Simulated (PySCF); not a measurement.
Species: C4H7O (doublet state).
Cartesian coordinates in Å at the GFN2-xTB level; atoms count from 1:
```xyz
12
C4H7O angstrom
C      2.238    0.196    0.391
C      0.808    0.268    0.065
O      0.092   -0.671    0.836
C     -1.252   -0.711    0.695
C     -2.031    0.025   -0.083
H      2.929    0.828   -0.126
H      2.578   -0.483    1.144
H      0.638    0.076   -1.013
H      0.414    1.287    0.257
H     -1.657   -1.475    1.345
H     -1.664    0.790   -0.743
H     -3.092   -0.132   -0.074
```

The hyperfine couplings belong to this conformer and change with its torsions.

The species is `[CH2]COC=C` [radical].

Method: PySCF 2.14.0, UKS B3LYP, pcH-1 on C H O, non-relativistic, mean-field spin-orbit, GIAO. Isolated species at its GFN2-xTB geometry (one conformer only). The geometry wasn't refined by DFT: couplings that depend on bond lengths, twists or pyramidal angles can differ widely from those at the functional's own minimum. No stability test was run, so a lower SCF solution isn't excluded.

Question: What is the g tensor, term by term?

Answer: 
```tsv
Δg (ppm)	1	2	3
relativistic mass correction	-133	-133	-133
gauge correction	2	34	15
orbital Zeeman/spin–orbit	-4	510	719
total	-134	412	601
```

So g = 2.00219, 2.00273, 2.00292 and g_iso = 2.00261; the tensor is rhombic: the two nearest values differ by 26 % of g3 − g1. Axes: g2 points within 14° of the C1–C2 bond.

Question: At 34.033 GHz, how far is the centre of the isotropic spectrum from where a free electron (g = 2.002319) resonates?

Answer: B = hν/(g μB) with μB/h = 13.99624 MHz/mT gives 1214.38 mT for the free electron and 1214.20 mT at g_iso, 0.18 mT lower.

Question: How much does each term add to the isotropic shift?

Answer: The orbital-Zeeman/spin–orbit term 409, the mass correction -133 and the gauge correction 17 ppm, for a total of 293 ppm. The orbital-Zeeman/spin–orbit term is the largest in size. The mass correction is the same along every axis, so the anisotropy comes from the other two: their spans along these axes are 32 (gauge) and 723 ppm (orbital Zeeman/spin–orbit).

Question: What are the electron Larmor frequencies g μB B/h along the three axes at 1200 mT?

Answer: 33.6277, 33.6369, 33.6400 GHz for g1, g2 and g3, a range of 12.4 MHz.

Question: In a frozen sample, at which fields do the three g values resonate at 9.5, 34, 94 and 263 GHz (hyperfine left aside), and which band first spreads them over more than twice a line width of 0.3 mT?

Answer: 
| band | GHz | B(g3) mT | B(g2) mT | B(g1) mT | spread mT |
| --- | --- | --- | --- | --- | --- |
| X | 9.5 | 338.88 | 338.91 | 339.01 | 0.12 |
| Q | 34.0 | 1212.84 | 1212.96 | 1213.29 | 0.45 |
| W | 94.0 | 3353.15 | 3353.46 | 3354.38 | 1.23 |
| J | 263.0 | 9381.68 | 9382.57 | 9385.12 | 3.45 |

The spread grows in proportion to the frequency. W band is the first where it exceeds 0.6 mT.

The Mulliken spin populations are largest on C1 (+1.08) and C2 (-0.09). No atom but C1 exceeds +0.15. The positive populations add up to 1.18 and the negative ones to -0.18, together 2S = 1. The angles at C1 add up to 360.0°, so it is planar; its axial dipolar tensor and the negative couplings of its protons fit spin in a p orbital normal to that plane.

The HOMO–LUMO gaps are 6.64 eV among the α and 4.79 eV among the β orbitals.

Run time: the PySCF run behind this (12 atoms in its input) took 30 s on one thread (processor not recorded).
